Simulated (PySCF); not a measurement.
Ethylisocyanate, C₃H₅NO.
SMILES with atom numbers: `[CH3:1][CH2:2][N:3]=[C:4]=[O:5]` (hydrogens: H6, H7, H8 on C1; H9, H10 on C2)

Cartesian coordinates in Å at the PBE0-D3(BJ)/def2-SVP level; atoms count from 1:
```xyz
10
C3H5NO angstrom
C     -1.1605   -0.5916    0.0420
C     -0.3330    0.6789   -0.0534
N      1.0643    0.4352   -0.1960
C      1.9815   -0.3032    0.0143
O      2.9478   -0.9504    0.1660
H     -2.2279   -0.3447    0.1428
H     -1.0338   -1.2104   -0.8588
H     -0.8635   -1.1907    0.9161
H     -0.6627    1.2832   -0.9135
H     -0.4923    1.3069    0.8402
```

The calculation used TDDFT PBE0/def2-SVPD, vertical, gas phase, core orbitals frozen in the response in PySCF 2.14.0, density-fitted response routines.

Ground-to-excited transition dipoles (e·a0, same axes as the geometry; the sign carries no meaning), for the states with f of 0.002 or more among the lowest 6:

| state | E (hartree) | μx | μy | μz |
| --- | --- | --- | --- | --- |
| S2 | 0.2663 | 0.022 | -0.114 | 0.112 |
| S3 | 0.2729 | 0.119 | -0.060 | -0.062 |
| S4 | 0.2867 | -0.202 | -0.045 | -0.028 |
| S5 | 0.2957 | 0.097 | -0.027 | -0.127 |
| S6 | 0.3002 | 0.168 | -0.030 | -0.062 |

Task: Work out the oscillator strengths.

Result: f = (2/3) ΔE |μ|² with ΔE in hartree (27.2114 eV).

| state | \|μ\|² (au) | \|μ\| (D) | f |
| --- | --- | --- | --- |
| S2 | 0.026 | 0.41 | 0.005 |
| S3 | 0.022 | 0.37 | 0.004 |
| S4 | 0.043 | 0.53 | 0.008 |
| S5 | 0.026 | 0.41 | 0.005 |
| S6 | 0.033 | 0.46 | 0.007 |

Task: What peak molar absorption coefficient would the strongest computed level give as a lone Gaussian band 0.3 eV wide at half height?

Result: ε(max) = 2.175×10⁸ f / FWHM, with the width in cm⁻¹. S4: 2.175×10⁸ × 0.0083 / 2420 ≈ 750 L mol⁻¹ cm⁻¹.

The run took 12 s on one thread, Arm Neoverse V2 (aarch64), on a shared host, and the process peaked at 0.65 GiB of memory.

One conformer stands for the species.
